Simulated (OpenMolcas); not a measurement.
**doublet [SiH2]+, step by step**

Wanted: a series of 9 runs (ROHF/6-31G*, CASSCF(5,6)/6-31G*, CASPT2(5,6)/6-31G*, CASPT2[IPEA 0](5,6)/6-31G*, SC-NEVPT2(5,6)/6-31G*, PC-NEVPT2(5,6)/6-31G*, MC-PDFT[tPBE](5,6)/6-31G*, MRCI(5,6)/6-31G*, and more) of doublet [SiH2]+. 

Program for the calculation: OpenMolcas 26.06.

### Step 1. The system as given

[SiH2]+: 3 atoms, total charge +1, spin state doublet. SMILES of the parent species: `[SiH2]`. Geometry: relaxed at PBE0-D4/def2-TZVP. That shape belongs to the parent species and isn't relaxed for this state.

Bond lengths: Si1–H2 1.525 Å, Si1–H3 1.525 Å. Angles: H2–Si1–H3 91.2°.

### Step 2. The energy at ROHF/6-31G(d) (spherical functions) (run 1)

The input, step1.input:

```
* H2Si Hartree-Fock
&GATEWAY
BasLib = $CurrDir
Coord
3
angstrom
Si      -0.491200       0.468600      -0.213600
H        0.840300       0.578600       0.522500
H       -0.349100      -1.047200      -0.308900
Basis = 6-31Gs
Group = NoSym
&SEWARD
&SCF
UHF
Charge = 1
Spin = 2
PrOrbitals = 1 1
&RASSCF
FileOrb = $Project.UnaOrb
Spin = 2
Nactel = 1 0 0
Inactive = 7
Ras2 = 1
OutOrbitals = Canonical
OrbListing = Nothing
```

The basis set 6-31G* is read from a file made from the Basis Set Exchange's data (not shown).

Run with:

```console
export MOLCAS_MEM=1860
pymolcas step1.input > step1.log
```

The log of the run:

```text
--- Start Module: gateway ---
[...]
--- Stop Module: gateway /rc=_RC_ALL_IS_WELL_ ---
[...]
      Basis functions           22
[...]
--- Start Module: scf ---
[...]
       Convergence after  13 Iterations
[...]
::    Total SCF energy                               -289.6885665136
[...]
      Total spin, S                                     0.5034292504
[...]
--- Stop Module: scf /rc=_RC_ALL_IS_WELL_ ---
--- Start Module: rasscf ---
[...]
      Number of active orbitals                  1
[...]
      Spin quantum number                      0.5
[...]
      Active orbitals                            1
[...]
      Number of CSFs                             1
[...]
      Number of root(s) required                 1
[...]
      Convergence after  8 iterations
[...]
      printout of CI-coefficients larger than  0.05 for root  1
      energy=    -289.686802
      conf/sym  1     Coeff  Weight
             1  u   1.00000 1.00000
      Natural orbitals and occupation numbers for root  1
      sym 1:   1.000000
      ************************************************************************************************************************
      *                                                    Final results                                                     *
[...]
::    RASSCF root number  1 Total energy:   -289.68680151
[...]
      Total electronic charge=   15.000000
      Total            charge=    1.000000
[...]
      Dipole Moment (debye):
      Origin of the operator (angstrom)=   -0.4417    0.4214   -0.1921
                   X= -4.1740E-01               Y=  3.9821E-01               Z= -1.8151E-01           Total=  6.0476E-01
      Center of Charge (angstrom)
[...]
--- Stop Module: rasscf /rc=_RC_ALL_IS_WELL_ ---
[...]
```

Wall time 2.9 s (1 thread of Intel Xeon Platinum 8375C at 2.90GHz (Ice Lake), shared host); peak memory 0.37 GiB.

### Step 3. A single-point energy at CASSCF(5,6)/6-31G(d) (spherical functions) (run 2)

The input, step2.input:

```
&GATEWAY
BasLib=$CurrDir
Coord
3
angstrom
Si      -0.491200       0.468600      -0.213600
H        0.840300       0.578600       0.522500
H       -0.349100      -1.047200      -0.308900
Basis=6-31Gs
Group=NoSym
&SEWARD
&RASSCF
FileOrb=$CurrDir/step1.RasOrb
Spin=2
Nactel=5 0 0
Inactive=5
Ras2=6
OrbListing=Nothing
OrbAppear=Compact
```

The basis set 6-31G* is read from a file made from the Basis Set Exchange's data (not shown).

Run with:

```console
export MOLCAS_MEM=1860
pymolcas step2.input > step2.log
```

The log of the run:

```text
--- Start Module: gateway ---
[...]
--- Stop Module: gateway /rc=_RC_ALL_IS_WELL_ ---
--- Start Module: seward ---
[...]
      Basis functions           22
--- Stop Module: seward /rc=_RC_ALL_IS_WELL_ ---
--- Start Module: rasscf ---
[...]
      Number of active orbitals                  6
[...]
      Spin quantum number                      0.5
[...]
      Active orbitals                            6
[...]
      Number of CSFs                           210
[...]
      Number of root(s) required                 1
[...]
      Convergence after 11 iterations
[...]
      printout of CI-coefficients larger than  0.05 for root  1
      energy=    -289.728080
      conf/sym  111111     Coeff  Weight
             1  22u000   0.98033 0.96105
            15  20200u  -0.05404 0.00292
            17  ud20u0  -0.06380 0.00407
            40  u20200   0.06165 0.00380
            52  20u020   0.07286 0.00531
            57  20u002   0.05646 0.00319
[...]
      Natural orbitals and occupation numbers for root  1
      sym 1:   1.969434   1.961694   1.000975   0.014657   0.028009   0.025230
      ************************************************************************************************************************
      *                                                    Final results                                                     *
[...]
::    RASSCF root number  1 Total energy:   -289.72807967
[...]
      Total electronic charge=   15.000000
      Total            charge=    1.000000
[...]
      Dipole Moment (debye):
      Origin of the operator (angstrom)=   -0.4417    0.4214   -0.1921
                   X= -2.7819E-01               Y=  2.6540E-01               Z= -1.2097E-01           Total=  4.0306E-01
      Center of Charge (angstrom)
[...]
--- Stop Module: rasscf /rc=_RC_ALL_IS_WELL_ ---
[...]
```

Wall time 2.4 s (1 thread of Intel Xeon Platinum 8375C at 2.90GHz (Ice Lake), shared host); peak memory 0.37 GiB.

Runs 3 to 4 aren't shown in full; the table further down has their settings and results.

### Step 4. A single-point energy at SC-NEVPT2(5,6)/6-31G(d) (spherical functions) (run 5)

The input, step5.input:

```
&GATEWAY
BASLIB=$CurrDir
COORD
3
angstrom
Si      -0.491200       0.468600      -0.213600
H        0.840300       0.578600       0.522500
H       -0.349100      -1.047200      -0.308900
BASIS=6-31Gs
GROUP=NoSym
&SEWARD
&RASSCF
FILEORB=$CurrDir/step2.RasOrb
SPIN=2
NACTEL=5 0 0
INACTIVE=5
RAS2=6
ORBLISTING=Nothing
ORBAPPEAR=Compact
&CASPT2
SC-NEVPT2
FROZEN=5
```

The basis set 6-31G* is read from a file made from the Basis Set Exchange's data (not shown).

Run with:

```console
export MOLCAS_MEM=1860
pymolcas step5.input > step5.log
```

The log of the run:

```text
--- Start Module: gateway ---
[...]
      Basis functions           22
[...]
--- Start Module: rasscf ---
[...]
      Number of active orbitals                  6
[...]
      Spin quantum number                      0.5
[...]
      Active orbitals                            6
[...]
      Number of CSFs                           210
[...]
      Number of root(s) required                 1
[...]
      Convergence after  4 iterations
[...]
      printout of CI-coefficients larger than  0.05 for root  1
      energy=    -289.728080
      conf/sym  111111     Coeff  Weight
             1  22u000  -0.98033 0.96105
            15  20200u   0.05404 0.00292
            17  ud20u0   0.06379 0.00407
            40  u20200  -0.06164 0.00380
            52  20u020  -0.07286 0.00531
            57  20u002  -0.05646 0.00319
[...]
      Natural orbitals and occupation numbers for root  1
      sym 1:   1.969434   1.961691   1.000976   0.014655   0.028010   0.025234
      ************************************************************************************************************************
      *                                                    Final results                                                     *
[...]
::    RASSCF root number  1 Total energy:   -289.72807967
[...]
      Total electronic charge=   15.000000
      Total            charge=    1.000000
[...]
      Dipole Moment (debye):
      Origin of the operator (angstrom)=   -0.4417    0.4214   -0.1921
                   X= -2.7813E-01               Y=  2.6534E-01               Z= -1.2094E-01           Total=  4.0297E-01
      Center of Charge (angstrom)
[...]
      E2 (Variational):          -0.0218911420
[...]
      E2 (Variational):          -0.0215032800
      Total energy:            -289.7495829492
[...]
      Reference weight:           0.99015
[...]
::    SC-NEVPT2 Root  1     Total energy:   -289.74958295
[...]
```

Wall time 2.8 s (1 thread of Intel Xeon Platinum 8375C at 2.90GHz (Ice Lake), shared host); peak memory 0.37 GiB.

Runs 6 to 8 aren't shown in full; the table further down has their settings and results.

### Step 5. A single-point energy at MRACPF(5,6)/6-31G(d) (spherical functions) (run 9)

The input, step9.input:

```
* H2Si MR-ACPF

&GATEWAY
 BasLib = $CurrDir
 Coord
 3
 angstrom
 Si      -0.491200       0.468600      -0.213600
 H        0.840300       0.578600       0.522500
 H       -0.349100      -1.047200      -0.308900
 Basis = 6-31Gs
 Group = NoSym

&SEWARD

&RASSCF
 FileOrb = $CurrDir/step2.RasOrb
 Spin = 2
 Nactel = 5 0 0
 Inactive = 5
 Ras2 = 6
 OrbListing = Nothing
 OrbAppear = Compact

&MOTRA
 LumOrb
 Frozen = 5

&GUGA
 Electrons = 5
 Spin = 2
 Inactive = 0
 Active = 6
 CIAll = 1

&MRCI
 ACPF
```

The basis set 6-31G* is read from a file made from the Basis Set Exchange's data (not shown).

Run with:

```console
export MOLCAS_MEM=1860
pymolcas step9.input > step9.log
```

The log of the run:

```text
[...]
      Basis functions           22
[...]
      Number of active orbitals                  6
[...]
      Spin quantum number                      0.5
[...]
      Active orbitals                            6
[...]
      Number of CSFs                           210
[...]
      Number of root(s) required                 1
[...]
      Convergence after  4 iterations
[...]
      printout of CI-coefficients larger than  0.05 for root  1
      energy=    -289.728080
      conf/sym  111111     Coeff  Weight
             1  22u000  -0.98033 0.96105
            15  20200u   0.05404 0.00292
            17  ud20u0   0.06379 0.00407
            40  u20200  -0.06164 0.00380
            52  20u020  -0.07286 0.00531
            57  20u002  -0.05646 0.00319
[...]
      Natural orbitals and occupation numbers for root  1
      sym 1:   1.969434   1.961691   1.000976   0.014655   0.028010   0.025234
      ************************************************************************************************************************
      *                                                    Final results                                                     *
[...]
::    RASSCF root number  1 Total energy:   -289.72807967
[...]
      Dipole Moment (debye):
      Origin of the operator (angstrom)=   -0.4417    0.4214   -0.1921
                   X= -2.7813E-01               Y=  2.6534E-01               Z= -1.2094E-01           Total=  4.0297E-01
      Center of Charge (angstrom)
[...]
       USE THE DEFAULT ACPF G-VALUE GFAC=  0.40000000000000002
[...]
    MR ACPF CALCULATION.
[...]
            REFERENCE CI ENERGY:  -289.72807967
[...]
        ACPF CORRELATION ENERGY:    -0.03111579
                    ACPF ENERGY:  -289.75919546
[...]
      Total electronic charge=   15.000000
      Total            charge=    1.000000
[...]
  ACPF State   1     Total energy:   -289.75919546
[...]
```

Run time: 2.7 s. Hardware: 1 thread of Intel Xeon Platinum 8375C at 2.90GHz (Ice Lake), shared host; peak memory 0.37 GiB.

### Step 6. The series

```tsv
run	level	active rule	inactive	energy (Eh)	wall time
1	ROHF/6-31G* (spherical functions)	–	–	-289.686802	2.9 s
2	CASSCF(5,6)/6-31G* (spherical functions)	full valence	5	-289.728080	2.4 s
3	CASPT2(5,6)/6-31G* (spherical functions)	full valence	5	-289.751342	2.8 s
4	CASPT2[IPEA 0](5,6)/6-31G* (spherical functions)	full valence	5	-289.752367	2.3 s
5	SC-NEVPT2(5,6)/6-31G* (spherical functions)	full valence	5	-289.749583	2.8 s
6	PC-NEVPT2(5,6)/6-31G* (spherical functions)	full valence	5	-289.749971	2.6 s
7	MC-PDFT[tPBE](5,6)/6-31G* (spherical functions)	full valence	5	-290.080084	2.5 s
8	MRCI(5,6)/6-31G* (spherical functions)	full valence	5	-289.758814	2.9 s
9	MRACPF(5,6)/6-31G* (spherical functions)	full valence	5	-289.759195	2.7 s
```

### Step 7. Outcome

| quantity | value |
| --- | --- |
| run 9, MRACPF(5,6)/6-31G*: total energy | -289.75920 Eh |

What this shows: Below the ROHF energy at the same shape and in the same basis (6-31G*): CASSCF(5,6) -41.3 mEh; CASPT2(5,6) -64.5 mEh; CASPT2[IPEA 0](5,6) -65.6 mEh; SC-NEVPT2(5,6) -62.8 mEh; PC-NEVPT2(5,6) -63.2 mEh; MRCI(5,6) -72.0 mEh. Active-space methods hold only the correlation inside their space unless a perturbation or CI step follows. All runs together took 24 s, the longest 2.9 s.
